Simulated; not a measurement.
Program: an electronic-structure code.

Input:

```yaml
crystal:
  periodic: [false, false, false]
  atoms:
    - { symbol: B, position_ang: [-0.080194, 0.003577, 0.038664] }
    - { symbol: Cl, position_ang: [0.004285, -0.000325, 1.775999] }
    - { symbol: H, position_ang: [0.92825, -0.017475, -0.533027] }
    - { symbol: Cl, position_ang: [-1.532014, -0.000269, -0.891731] }
basis:
  gaussian: { orbitals: def2-TZVP }
hamiltonian:
  xc: b3lyp
md:
  timestep: 0.5
  n_steps: 25
  ensemble: nve
  temperature: 1000.0
  initial_velocities: maxwell_boltzmann
  seed: 176424
  friction: 0.01
```

Launched with:

```bash
$ dft run input.yaml --threads 2 --pin off --max-ram 3072MiB --backend cpu --events-out ev --progress --plain --runs-dir out
```

Problem. Does this input run?

Solution. The input was rejected before any iteration.

```
Error: invalid value for `md.friction`: only applies to ensemble: nvt_langevin or npt_langevin — drop it or switch ensemble
```

The B3LYP/def2-TZVP dynamics run behind this (4 atoms in its input) lasted 0.02 s of wall time on 2 threads of Arm Neoverse V2. The host was shared, and the program was a development build.
